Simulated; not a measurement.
## Four-centre ligand exchange

Start structure (SiH₅F, singlet), relaxed at PBE0-D4/def2-TZVP:

Si1  (-0.608, 0.480, -0.481)
H2  (0.393, -0.618, -0.649)
H3  (-1.242, 0.709, -1.801)
H4  (-1.617, 0.052, 0.516)
H5  (0.098, 1.699, -0.021)
H6  (1.310, -1.112, 0.794)
F7  (1.666, -1.209, 1.642)
(Å)

The step: SiH₄ + HF → SiH₃F ([F][SiH3]) + H₂; bonds formed: Si1–F7, H2–H6; bonds broken: Si1–H2, H6–F7. Computed with an electronic-structure code (basis: def2-TZVPP and def2-QZVPP); correlated methods freeze the cores. Extrapolation: Hartree–Fock as exp(−7.88 √X), correlation as X^−2.97. Energies below are by CCSD(T) at an estimated basis limit (MP2 extrapolated from triple and quadruple zeta, plus CCSD(T) − MP2 in triple zeta).

Problem. What are the electronic barrier and the energy of the step, from the start structure to the end structure? (Judge from chemistry; the value comes from the calculation.)

Solution. By the calculation: Barrier 148.8 kJ/mol; step energy -102.1 kJ/mol (downhill); reverse barrier, their difference, 250.8 kJ/mol. Barrier and step energy count from the start structure, the reverse barrier from the end structure.

The saddle point: One imaginary mode of 1132i cm⁻¹.
```json
{"pair": "Si1–F7", "start (Å)": "3.54", "saddle (Å)": "1.94", "end (Å)": "1.60"}
{"pair": "H2–H6", "start (Å)": "1.78", "saddle (Å)": "0.97", "end (Å)": "0.75"}
{"pair": "Si1–H2", "start (Å)": "1.49", "saddle (Å)": "1.70", "end (Å)": "4.22"}
{"pair": "H6–F7", "start (Å)": "0.93", "saddle (Å)": "1.21", "end (Å)": "2.65"}
```

Zero-point energy (harmonic, PBE0-D4): ZPE is 111.1 kJ/mol at the start and 107.9 kJ/mol at the saddle, so the barrier goes from 148.8 to 145.6 kJ/mol.

The T1 diagnostic stays at or below 0.014.

Labels in which every atom is bracketed show which atoms are joined, not bond orders.

For scale, one of the runs: CCSD(T)/def2-TZVPP, 143 basis functions, launched by `dft run in.yaml --threads 2 --pin off --events-out ev --progress --plain --max-ram 4352MiB`. Time: 10 s of wall clock on 2 CPU threads of an Arm Neoverse V1; the host was shared. Peak host memory: 0.81 GiB.
